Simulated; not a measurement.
Input file for the program: U-CCSD(T)/6-31G on H2O (SMILES O), a point of a bond scan (R = 1.685 Å).

Input:
```yaml
crystal:
  periodic: [false, false, false]
  atoms:
    - {symbol: O, position_ang: [-0.00055017, 0.11688585, 0.00000000]}
    - {symbol: H, position_ang: [-1.33449863, -0.91216677, 0.00000000]}
    - {symbol: H, position_ang: [1.34302623, -0.89956397, 0.00000000]}
basis:
  gaussian:
    orbitals: 6-31G
correlation: {method: ccsd_t, electrons: outside_noble_gas}
scf: {omitted_lower_state_checks: [cluster_reference]}
magnetization: {spin_polarized: true, initial_magnetization: 0}
```

Output:

```
WARN dft: RAYON_NUM_THREADS=2 ignored (pool sized by the plan → 2); use --threads N
Functional definition: HF
these checks for a lower state are left out or cut short: cluster_reference
integrals: 0.00 GiB planned
140 factors; integrals over basis functions are off by at most 3.1e-4 eV
mean field: 0.04 GiB planned
mean field evaluation 1: about -2054.1168 eV, gradient 3.0e1 eV
mean field evaluation 2: about -2054.1165 eV, gradient 3.0e1 eV
mean field evaluation 4: about -2059.3224 eV, gradient 3.8e0 eV
mean field evaluation 8: about -2059.3945 eV, gradient 2.8e-5 eV
mean field evaluation 16: about -2061.7682 eV, gradient 3.8e0 eV
mean field evaluation 32: about -2061.4705 eV, gradient 3.0e-6 eV
mean field evaluation 64: about -2061.9461 eV, gradient 1.0e0 eV
mean field evaluation 96: about -2059.7799 eV, gradient 4.6e0 eV
mean field evaluation 128: about -2059.3945 eV, gradient 8.9e-7 eV
mean field -2062.31131024 eV, -75.7885427667 hartree, gradient 2.4e-6 eV, S^2 1.515629; 16 other end points of the search recorded, 0 dependent functions left out
1 core orbitals not correlated
reference -2062.31131024 eV, -75.7885427667 hartree; 4, 4 occupied and 8, 8 virtual orbitals, 140 factors
second order -1.86278884 eV of doubles, -0.00000000 eV of singles
coupled cluster: 0.04 GiB planned
cycle   1  -2.05338709 eV  change   -1.9e-1 eV  update   6.8e-2
cycle   2  -2.32161425 eV  change   -2.7e-1 eV  update   5.0e-2
cycle   3  -2.60309105 eV  change   -2.8e-1 eV  update   4.0e-2
cycle   4  -2.89539085 eV  change   -2.9e-1 eV  update   2.9e-2
cycle   5  -3.15925767 eV  change   -2.6e-1 eV  update   1.8e-2
cycle   6  -3.22082842 eV  change   -6.2e-2 eV  update   1.0e-2
cycle   7  -3.26206837 eV  change   -4.1e-2 eV  update   6.7e-3
cycle   8  -3.27346393 eV  change   -1.1e-2 eV  update   3.9e-3
cycle   9  -3.28473725 eV  change   -1.1e-2 eV  update   1.5e-3
cycle  10  -3.28361708 eV  change    1.1e-3 eV  update   5.1e-4
cycle  11  -3.28454462 eV  change   -9.3e-4 eV  update   2.4e-4
cycle  12  -3.28431407 eV  change    2.3e-4 eV  update   1.4e-4
cycle  13  -3.28425036 eV  change    6.4e-5 eV  update   8.8e-5
cycle  14  -3.28417204 eV  change    7.8e-5 eV  update   5.1e-5
cycle  15  -3.28410395 eV  change    6.8e-5 eV  update   1.9e-5
cycle  16  -3.28409569 eV  change    8.3e-6 eV  update   7.6e-6
cycle  17  -3.28410369 eV  change   -8.0e-6 eV  update   4.5e-6
cycle  18  -3.28411937 eV  change   -1.6e-5 eV  update   2.6e-6
cycle  19  -3.28412921 eV  change   -9.8e-6 eV  update   1.3e-6
cycle  20  -3.28413452 eV  change   -5.3e-6 eV  update   5.9e-7
cycle  21  -3.28413628 eV  change   -1.8e-6 eV  update   2.9e-7
coupled cluster: 0.04 GiB planned
perturbative correction -0.13245615 eV, -0.0048676738 hartree
WARN: the results are in doubt because among natural orbitals full CI differs from the method by -0.172 eV
Total energy: -2065.72790268 eV, -75.9141002228 hartree
In doubt: among natural orbitals full CI differs from the method by -0.172 eV
Checks for a lower state left out: cluster_reference
```

The calculation finished and met its thresholds. Its determinant has ⟨S²⟩ = 1.52, a mixture of spin states.

Warnings raised: large difference.

Cost: about 0.8 core-seconds (a rough figure).
